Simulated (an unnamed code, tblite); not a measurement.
Elastic constant C11 (GPa) of a set of tetrahedrally bonded semiconductors and semimetals (20 solids), computed with GFN2-xTB tight binding with its D4 term, in tblite, supercell at the zone centre, Fermi filling at 1000 K (free energies), no spin polarisation (tblite) and with PBE (plane waves, PAW; the unnamed code). The set holds measured phases with no doubt noted on the run or the magnetic state but for the caveats below. 6 more of the class have both values but aren't in it, for one of these reasons: built or high-temperature cells, doubts on the run or the magnetic state, unlike cells, values of zero, layered or molecular crystals. Solids without a value at one level (not run, failed, or a magnetic order lost), or held back for tests, aren't counted.

All rows, in order of the shift (worked out from unrounded values):

| solid | GFN2-xTB | PBE | shift (%) |
|---|---|---|---|
| zinc-blende AgI (metastable phase) | 40.0 | 30.5 | -24 |
| zinc-blende CuCl | 60.7 | 57.1 | -6.0 |
| zinc-blende CuI | 53.3 | 50.9 | -4.5 |
| diamond | 1094 | 1051 | -3.9 |
| diamond-structure Si | 155 | 153 | -1.5 |
| zinc-blende BP | 325 | 340 | +4.5 |
| wurtzite BN (high-pressure phase) | 860 | 923 | +7.4 |
| cubic BN | 700 | 779 | +11.2 |
| zinc-blende CdTe | 39.0 | 46.1 | +18.2 |
| zinc-blende BAs | 222 | 267 | +20 |
| 2H-SiC | 392 | 493 | +26 |
| zinc-blende AlAs | 80.7 | 104 | +29 |
| zinc-blende GaN (metastable phase) | 192 | 254 | +32 |
| zinc-blende AlP | 93.0 | 125 | +35 |
| zinc-blende ZnS | 70.5 | 96.9 | +37 |
| zinc-blende ZnSe | 51.9 | 79.7 | +54 |
| zinc-blende InP | 55.3 | 87.0 | +57 |
| zinc-blende GaP | 65.7 | 125 | +91 |
| zinc-blende GaAs | 51.5 | 99.4 | +93 |
| zinc-blende CdSe | 28.1 | 56.5 | +101 |

The shift from GFN2-xTB to PBE has a median of +23 %, and eight in ten lie between -4.7 % and +91 %; PBE is the larger in 15 and the smaller in 5 of 20. Each level is at its own cell, so the shift holds the change of volume too.

The unnamed code's runs of these crystals have no spin polarisation.

Spin–orbit coupling is left out, also for the solids with elements from indium on (zinc-blende InP, zinc-blende CuI, zinc-blende AgI, zinc-blende CdTe); its size isn't shown.

Each level is taken at its own relaxed cell, except GFN2-xTB's zinc-blende CuI, which was strained from its unrelaxed starting cell, so that its shift also holds the effect of leftover stress. Caveats: the method was fitted mainly to molecules (GFN2-xTB: zinc-blende InP, 2H-SiC, zinc-blende GaAs, zinc-blende BAs, zinc-blende BP, zinc-blende CuI and 14 more); the run uses a supercell at the zone centre in place of a k mesh (GFN2-xTB: zinc-blende InP, 2H-SiC, zinc-blende GaAs, zinc-blende BAs, zinc-blende BP, zinc-blende CuI and 14 more). The unnamed code's density-functional and Hartree–Fock values are scalar-relativistic unless marked +SOC, with PAW data made under PBE.
